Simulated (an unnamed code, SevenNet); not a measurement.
**Chalcopyrite ZnGeP₂: equilibrium volume per atom by level of theory**

No measured value is used here.

| level (code) | value (Å³/atom) |
|---|---|
| SevenNet-l3i5 (SevenNet) | 20.52 |
| LDA (unnamed code) | 19.17 |
| PBE (unnamed code) | 20.50 |
| PBEsol (unnamed code) | 19.69 |
| RPBE (unnamed code) | ? |
| PBE-D3(BJ) (unnamed code) | 19.75 |
| PBE-D4 (unnamed code) | 19.77 |
| rVV10 (unnamed code) | ? |

### Question
Fill in the missing entries.

### Answer

- RPBE (unnamed code), value (Å³/atom): 21.09
- rVV10 (unnamed code), value (Å³/atom): 20.76

The unnamed code's density-functional and Hartree–Fock values are scalar-relativistic unless marked +SOC, with PAW data made under PBE.

Machine-learned potentials (SevenNet-l3i5) are trained on DFT data, which may include these solids.
